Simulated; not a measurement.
# How far each method lies from full CI for HSiN, singlet

Geometry: a point of a stretch scan, not a stationary point.

```yaml
atoms:
  - { symbol: Si, position_ang: [0.0000, 0.0000, -0.8300] }
  - { symbol: N, position_ang: [0.0000, 0.0000, -2.3870] }
  - { symbol: H, position_ang: [0.0000, 0.0000, 3.2170] }
```

Basis 6-31G. Correlated methods freeze the noble-gas cores, which leaves 10 electrons in 18 orbitals. Prefix R: restricted or restricted open-shell reference; prefix U: unrestricted. Active spaces: valence = (10e, 9o) chosen from the atoms' valence shells.

Full CI is exact within this basis and frozen core; it isn't the basis-set limit. The frozen core follows each run's orbitals, which can shift R against U totals by a few meV.

Unrestricted rows (U) aren't spin-pure: their determinants' ⟨S²⟩ exceeds S(S+1) by up to 1.53, so they mix in states of higher spin.

The UHF ⟨S²⟩ is 1.528, the T1 diagnostic (RCCSD) is 0.0637 and the largest doubles amplitude (RCCSD) is 0.835.

Question: From what is known of these methods and the diagnostics, rank them by the size of their error in total energy against full CI in 6-31G, smallest first (an estimate: the text doesn't fix the numbers).
A. UCCSD(T)
B. MRCISD+Q (valence space)
C. UCCSDT(Q)
D. RCCSD(T)
E. RMP2

Answer: C (0.7 kJ/mol), B (2.9 kJ/mol), A (14.5 kJ/mol), E (53.7 kJ/mol), D (70.9 kJ/mol).

All errors are against full CI in 6-31G. Below it: RCCSD(T). With T1 at 0.064 and a doubles amplitude of 0.83 one determinant is a poor start. The usual hierarchy is broken: RMP2 lies nearer than RCCSD(T).

The program itself flagged as in doubt: RCCSD(T), UCCSD(T).

The full-CI state has the irrep A1 of C2v, in the program's axes (one component, if the state is degenerate).

Its occupations show that no single determinant describes this state well.

Natural occupations of full CI about the gap: 1.981 1.911 1.891 1.891 1.095 0.937 0.111 0.111 0.029 0.011; effectively unpaired electrons, Σ n²(2−n)², 2.18.

Run times: 24 timed runs behind this (inputs of 3 atoms) took 0.48 s to 2.6 min of wall time each (median 2.6 s), on one thread of Arm Neoverse V1. For example: CCSD(T)/6-31G (2 runs), 1.8 to 3.1 s each; CCSDT(Q)/6-31G (2 runs), 3.2 to 7.5 s each; CCSDTQ/6-31G, 21 s. Launch command: `dft run in.yaml --threads 1 --pin off --events-out ev --progress --plain --max-ram 2393MiB`. The times give a sense of scale, and aren't a controlled comparison. The hosts were shared, and the program was a development build.
